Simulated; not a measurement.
Input file:

```yaml
crystal:
  periodic: [false, false, false]
  atoms:
    - {symbol: Co, position_ang: [0.000000, -0.043234, 0.323378]}
    - {symbol: O, position_ang: [0.000000, 0.073109, -1.241595]}
    - {symbol: H, position_ang: [0.000000, 1.367368, 0.800755]}
basis:
  gaussian: {orbitals: 6-31G}
magnetization: {spin_polarized: false, initial_magnetization: 4}
hamiltonian: {pseudopotentials: {relativity: none}}
correlation: {active_space: {window: {electrons: 6, orbitals: 6}, states: [{multiplicity: 5, weights: [1, 1, 1, 1]}, {multiplicity: 7, weights: [1]}]}}
accuracy: high
scf: {lower_state_search: light}
```

```sh
$ dft run in.yaml --threads 1 --pin off --events-out ev --progress --plain --max-ram 2393MiB
```

Task: Roughly how long does this take on 1 thread of Arm Neoverse V1, shared host, and how much host memory?

Result: 14 s wall and 0.11 GiB.

```
731 factors; integrals over basis functions are off by at most 4.1e-9 eV
mean field evaluation 1: about -39628.0181 eV, gradient 2.7e1 eV
mean field evaluation 2: about -39628.0655 eV, gradient 2.7e1 eV
mean field evaluation 4: about -39630.1080 eV, gradient 2.7e1 eV
mean field evaluation 8: about -39631.9433 eV, gradient 2.5e0 eV
mean field evaluation 16: about -39632.9311 eV, gradient 6.4e-1 eV
mean field evaluation 32: about -39633.0334 eV, gradient 3.6e-1 eV
mean field evaluation 64: about -39632.5865 eV, gradient 1.0e0 eV
mean field evaluation 96: about -39632.9362 eV, gradient 2.4e-8 eV
mean field evaluation 128: about -39632.9380 eV, gradient 2.8e-1 eV
mean field evaluation 160: about -39632.7937 eV, gradient 1.3e0 eV
mean field evaluation 192: about -39633.1900 eV, gradient 1.3e-1 eV
mean field evaluation 224: about -39633.1865 eV, gradient 4.1e-1 eV
mean field evaluation 256: about -39632.9174 eV, gradient 5.3e-1 eV
mean field evaluation 288: about -39633.1855 eV, gradient 1.4e-1 eV
mean field evaluation 320: about -39627.2751 eV, gradient 2.2e1 eV
mean field evaluation 352: about -39633.0173 eV, gradient 2.7e0 eV
mean field evaluation 384: about -39631.4366 eV, gradient 2.8e0 eV
mean field -39633.19025925 eV, -1456.4928776864 hartree, gradient 3.6e-8 eV, S^2 6.000000; 20 other end points of the search recorded, 0 dependent functions left out
reference -39633.19025925 eV, -1456.4928776864 hartree; 20, 16 occupied and 20, 24 virtual orbitals, 731 factors
state -39633.01075528 eV, -1456.4862810369 hartree
state -39632.70059016 eV, -1456.4748826789 hartree
state -39631.61876028 eV, -1456.4351261641 hartree
state -39631.01551469 eV, -1456.4129572978 hartree
state -39628.16029551 eV, -1456.3080299283 hartree
Total energy: -39631.30118318 eV, -1456.4234554212 hartree
```

The total printed last is the weighted mean of the 5 states, 1.710 eV above the lowest of them, and is no single state's energy. Before any correction even the lowest state lies above the reference determinant, by 0.18 eV, so the averaged orbitals or the space serve it badly.
